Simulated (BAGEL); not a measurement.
# HF/3-21G (density fitting with qzvpp-jkfit) run of C2H6N− (SMILES C[N-]C)

Aim: the energy change on altering one bond length of C2H6N− at HF/3-21G (density fitting with qzvpp-jkfit), from 2 runs. 

The results are computed with BAGEL 1.2.2.

1 further run of the same task is left out (set aside as unsound or not needed).

## 1. The structure to begin with

C2H6N−: 9 atoms, total charge -1, spin state singlet. As SMILES, `C[N-]C`. The shape is that of a PBE0-D4/def2-TZVPD optimisation.

Bond lengths: C1–N2 1.402 Å, N2–C3 1.402 Å, C1–H4 1.136 Å, C1–H5 1.102 Å, C1–H6 1.136 Å, C3–H7 1.136 Å, C3–H8 1.102 Å, C3–H9 1.136 Å. Some angles: C1–N2–C3 108.9°, N2–C1–H4 114.8°, N2–C1–H5 111.8°, N2–C1–H6 114.8°, N2–C3–H7 114.8°, N2–C3–H8 111.8°, N2–C3–H9 114.8°, H4–C1–H5 105.9°, H4–C1–H6 102.7°, H5–C1–H6 105.9°.

## 2. The energy at HF/3-21G (density fitting with qzvpp-jkfit)

calc.json

```json
{ "bagel": [

{
  "title": "molecule",
  "basis": "3-21g",
  "df_basis": "qzvpp-jkfit",
  "angstrom": true,
  "geometry": [
    { "atom": "C", "xyz": [      -0.215500,       0.815400,      -0.773200 ] },
    { "atom": "N", "xyz": [       0.473300,      -0.400500,      -0.660100 ] },
    { "atom": "C", "xyz": [       0.310000,      -0.895300,       0.641500 ] },
    { "atom": "H", "xyz": [      -1.330600,       0.752000,      -0.567800 ] },
    { "atom": "H", "xyz": [      -0.118500,       1.248200,      -1.781900 ] },
    { "atom": "H", "xyz": [       0.125500,       1.624700,      -0.053300 ] },
    { "atom": "H", "xyz": [      -0.767300,      -1.081600,       0.948500 ] },
    { "atom": "H", "xyz": [       0.834500,      -1.854000,       0.783400 ] },
    { "atom": "H", "xyz": [       0.688700,      -0.208900,       1.463000 ] }
  ]
},

{ "title": "hf", "charge": -1 },

{ "title": "print", "file": "orbitals.molden", "orbitals": true }

]}
```

On the command line:

```console
$ BAGEL_NUM_THREADS=1 BAGEL calc.json > calc.out
```

Standard output:

```text
* using 1 threads per process

  ===============================================================
  ===============================================================

  *** Geometry ***

  { "atom" : "C", "xyz" : [     -0.407236,      1.540883,     -1.461136 ] },
  { "atom" : "N", "xyz" : [      0.894407,     -0.756835,     -1.247408 ] },
  { "atom" : "C", "xyz" : [      0.585815,     -1.691872,      1.212259 ] },
  { "atom" : "H", "xyz" : [     -2.514470,      1.421074,     -1.072986 ] },
  { "atom" : "H", "xyz" : [     -0.223933,      2.358756,     -3.367303 ] },
  { "atom" : "H", "xyz" : [      0.237161,      3.070238,     -0.100722 ] },
  { "atom" : "H", "xyz" : [     -1.449987,     -2.043928,      1.792405 ] },
  { "atom" : "H", "xyz" : [      1.576976,     -3.503552,      1.480411 ] },
  { "atom" : "H", "xyz" : [      1.301454,     -0.394764,      2.764669 ] },

  Number of auxiliary basis functions:      335

  Since a DF basis is specified, we compute 2- and 3-index integrals:
    o Being stored without compression. Storage requirement is 0.004 GB

  Number of basis functions:       39
  Number of electrons      :       25

    * METHOD: MOLECULE                             0.08

  *** RHF ***

  === Nuclear Repulsion ===
    77.5450313998

      * DIIS with orbital gradients will be used.

  === RHF iteration (3-21g) ===
      0       -132.62939123          0.03419402           0.01
      1       -132.74337539          0.01784620           0.01
      2       -132.79314948          0.00288982           0.01
      3       -132.79436507          0.00069138           0.01
      4       -132.79443960          0.00018125           0.01
      5       -132.79444772          0.00002040           0.01
      6       -132.79444788          0.00000417           0.01
      7       -132.79444788          0.00000107           0.01
      8       -132.79444788          0.00000028           0.01
      9       -132.79444788          0.00000012           0.01
     10       -132.79444788          0.00000002           0.01
     11       -132.79444788          0.00000000           0.01
    * SCF iteration converged.

    * Permanent dipole moment:
           (    0.359232,    -0.304156,    -0.501226) a.u.

    * METHOD: HF                                   0.16

    * METHOD: PRINT                                0.00

  ===============================================================
```

Run time: 0.36 s. Hardware: 1 thread of Arm Neoverse V1, shared host.

## 3. The distorted shape, same level

input.json

```json
{ "bagel": [

{
  "title": "molecule",
  "basis": "3-21g",
  "df_basis": "qzvpp-jkfit",
  "angstrom": true,
  "geometry": [
    { "atom": "C", "xyz": [    1.077292,    1.038966,   -1.141609 ] },
    { "atom": "N", "xyz": [    1.766092,   -0.176934,   -1.028509 ] },
    { "atom": "C", "xyz": [    1.602792,   -0.671734,    0.273091 ] },
    { "atom": "H", "xyz": [   -0.037808,    0.975566,   -0.936209 ] },
    { "atom": "H", "xyz": [    1.174292,    1.471766,   -2.150309 ] },
    { "atom": "H", "xyz": [    1.418292,    1.848266,   -0.421709 ] },
    { "atom": "H", "xyz": [   -0.767300,   -1.081600,    0.948500 ] },
    { "atom": "H", "xyz": [    2.127292,   -1.630434,    0.414991 ] },
    { "atom": "H", "xyz": [    1.981492,    0.014666,    1.094591 ] }
  ]
},
{
  "title": "hf",
  "charge": -1
},
{
  "title": "print",
  "file": "orbitals.molden",
  "orbitals": true
}

]}
```

On the command line:

```console
$ BAGEL_NUM_THREADS=1 BAGEL input.json > input.out
```

Standard output:

```text
* using 1 threads per process

  ===============================================================
  ===============================================================

  *** Geometry ***

  { "atom" : "C", "xyz" : [      2.035787,      1.963361,     -2.157328 ] },
  { "atom" : "N", "xyz" : [      3.337430,     -0.334357,     -1.943600 ] },
  { "atom" : "C", "xyz" : [      3.028838,     -1.269393,      0.516067 ] },
  { "atom" : "H", "xyz" : [     -0.071447,      1.843553,     -1.769179 ] },
  { "atom" : "H", "xyz" : [      2.219090,      2.781235,     -4.063495 ] },
  { "atom" : "H", "xyz" : [      2.680183,      3.492717,     -0.796915 ] },
  { "atom" : "H", "xyz" : [     -1.449987,     -2.043928,      1.792405 ] },
  { "atom" : "H", "xyz" : [      4.019999,     -3.081074,      0.784219 ] },
  { "atom" : "H", "xyz" : [      3.744477,      0.027715,      2.068477 ] },

  Number of auxiliary basis functions:      335

  Since a DF basis is specified, we compute 2- and 3-index integrals:
    o Being stored without compression. Storage requirement is 0.004 GB

  Number of basis functions:       39
  Number of electrons      :       25

    * METHOD: MOLECULE                             0.07

  *** RHF ***

  === Nuclear Repulsion ===
    74.7572537221

      * DIIS with orbital gradients will be used.

  === RHF iteration (3-21g) ===
      0       -132.57940071          0.02718163           0.01
      1       -132.63925278          0.01795009           0.01
      2       -132.67988944          0.00354004           0.01
      3       -132.68161647          0.00096535           0.01
      4       -132.68180407          0.00023149           0.01
      5       -132.68182787          0.00006587           0.01
      6       -132.68182944          0.00002747           0.01
      7       -132.68182964          0.00001104           0.01
      8       -132.68182969          0.00000297           0.01
      9       -132.68182969          0.00000138           0.01
     10       -132.68182969          0.00000064           0.01
     11       -132.68182969          0.00000022           0.01
     12       -132.68182969          0.00000010           0.01
     13       -132.68182969          0.00000004           0.01
     14       -132.68182969          0.00000002           0.01
     15       -132.68182969          0.00000001           0.01
    * SCF iteration converged.

    * Permanent dipole moment:
           (   -2.125878,    -1.554481,     0.866283) a.u.

    * METHOD: HF                                   0.20

    * METHOD: PRINT                                0.00

  ===============================================================
```

Wall time 0.4 s (1 thread of Arm Neoverse V1, shared host).

## 4. Results

Level: HF/3-21G (density fitting with qzvpp-jkfit).

| quantity | value |
| --- | --- |
| first shape: total energy | -132.79445 Eh |
| first shape: HOMO energy | -0.17 eV |
| first shape: LUMO energy | 12.97 eV |
| first shape: HOMO–LUMO gap (to an unbound level, set by the basis) | 13.14 eV |
| distorted shape: total energy | -132.68183 Eh |
| distorted shape: HOMO energy | -0.43 eV |
| distorted shape: LUMO energy | 8.35 eV |
| distorted shape: HOMO–LUMO gap (to an unbound level, set by the basis) | 8.78 eV |
| energy change with the C3–H7 bond stretched from 1.136 to 2.498 Å | 3.064 eV |

With the C3–H7 bond stretched from 1.136 to 2.498 Å the energy rises by 3.06 eV (296 kJ/mol). The first shape isn't relaxed at this level, so the change isn't measured from a minimum.
